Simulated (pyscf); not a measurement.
Routes from H₂B–Cl (SMILES BCl) + H₂O (SMILES O)

Candidate steps were set up to break at most two bonds and form at most two, but a saddle found can belong to another reaction: row 3 came from a search for hydrogen exchange between the reactants. Each was searched with GFN2-xTB (tblite) first. Single points on ωB97X-D3(BJ)/def2-SVP structures (PySCF, gas phase). Energies: ωB97M-D3(BJ)/def2-TZVP, kcal/mol, from the separated reactants, singlet surface; ΔG‡ with ideal gas, 1 atm, RRHO with modes under 100 cm⁻¹ raised to 100, one conformer, R ln 2 for chiral ones without a mode under 150 cm⁻¹.

| products | type | ΔE‡ | ΔE | ΔG‡ 298 K | ΔG‡ 900 K | ν‡ (cm⁻¹) |
|---|---|---|---|---|---|---|
| H₂B–OH + HCl | four-centre exchange | 4.5 | -12.5 | 13.6 | 34.3 | 1120i |
| HO–BH–Cl + H₂ | four-centre exchange (B–H, H–O broken, B–O, H–H formed) | 12.5 | -31.8 | 22.3 | 43.6 | 1452i |
| HO–BH–Cl + H₂ | multi-bond step (B–H, H–O, H–O broken, B–O, H–H, H–O formed) | 85.1 | -31.8 | 90.1 | 109.9 | 1763i |

Row 1: On the reactant side the descent ends in an adduct with a B–O contact, 14.6 kcal/mol under the separated species and 19.8 kcal/mol under the saddle at ωB97X-D3(BJ)/def2-TZVP. On the product side the descent ends in a complex, 4.7 kcal/mol under the separated species and 21.3 kcal/mol under the saddle at ωB97X-D3(BJ)/def2-TZVP. Row 2: On the reactant side the descent ends in an adduct with a B–O contact, 14.6 kcal/mol under the separated species and 27.5 kcal/mol under the saddle at ωB97X-D3(BJ)/def2-TZVP. Row 3: On the reactant side the descent ends in an adduct with a B–O contact, 14.6 kcal/mol under the separated species and 102.3 kcal/mol under the saddle at ωB97X-D3(BJ)/def2-TZVP. 

Plain bond fissions and candidates not yet searched are not listed, and one of them may be faster. Each barrier is that of the saddle found; lower ones may exist.
